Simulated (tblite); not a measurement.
Species: C3H3F3.
Structure used (GFN2-xTB), in Å, numbered top down from 1:
```xyz
9
C3H3F3 angstrom
F      2.570   -0.083    0.031
C      1.312    0.328   -0.106
C      0.293   -0.482    0.113
C     -1.131   -0.048   -0.038
F     -1.801   -0.190    1.134
F     -1.232    1.258   -0.378
H      1.242    1.359   -0.424
H      0.436   -1.500    0.440
H     -1.676   -0.636   -0.797
```

Calculated harmonic vibrations of the isolated species, GFN2-xTB (tblite), most abundant isotopes, no scaling. This tight-binding method is rough: wavenumbers can miss measured ones by several per cent, in bad cases by 10 to 20. One conformer, not necessarily the lowest.

Harmonic wavenumbers (cm⁻¹): 59.8, 172.5, 204.7, 373.5, 427.0, 503.8, 663.8, 761.3, 929.2, 976.9, 1017.1, 1106.5, 1149.2, 1205.5, 1255.3, 1259.2, 1274.4, 1724.3, 2856.9, 3084.9, 3115.3.

A = 8599, B = 1863, C = 1620 MHz; mass 96.019 u (most abundant isotopes); point group C1, symmetry number 1.

Zero-point energy?

Half the sum of the wavenumbers: 12061 cm⁻¹ = 34.48 kcal/mol.

Entropy at 500 K, 1 bar (ideal gas, RRHO, classical rotation)?

Translation 42.19, rotation 28.46, vibration 22.03: S = 92.7 cal/(mol K).

And Cp and H(500 K) − H(0)?

Cp = 30.27 cal/(mol K), of which vibrations give 22.32 (their classical limit is 21 R = 41.7); H(500 K) − H(0) = 9.73 kcal/mol without the zero-point energy, 5.76 from vibrations.

How do the functions run with temperature in this model?

```
 T (K)  S (cal/(mol K))  Cp (cal/(mol K))  H − H(0) (kcal/mol)  G − H(0) (kcal/mol)  ln q(vib)
    50             53.6              10.1                 0.44                -2.24       0.21
   100             61.4              12.6                 1.01                -5.13       0.70
298.15             79.2              21.9                 4.41               -19.21       2.94
373.15             84.5              25.4                 6.19               -25.36       3.81
   750            106.3              36.6                18.17               -61.54       8.11
  1000            117.4              40.4                27.84               -89.54      10.73
```

q(vib) and H(0) count from the zero-point level.

Which modes carry the vibrational entropy at 500 K?

59.8 cm⁻¹: 5.49; 172.5 cm⁻¹: 3.40; 204.7 cm⁻¹: 3.07; 373.5 cm⁻¹: 1.94; 427.0 cm⁻¹: 1.70; 503.8 cm⁻¹: 1.41 cal/(mol K); the other 15 give 5.02 together.

Hindered rotation and anharmonicity are outside this model. Other conformers, if any are populated, would add a mixing term that is left out. The structure is chiral; the term R ln 2 for an equal mix with its mirror image is left out.

The GFN2-xTB harmonic vibrations run behind this (9 atoms in its input) took 0.23 s (wall time) on one thread of Arm Neoverse N1, with a peak memory of 0.18 GiB. The host was shared, so the time is rough.
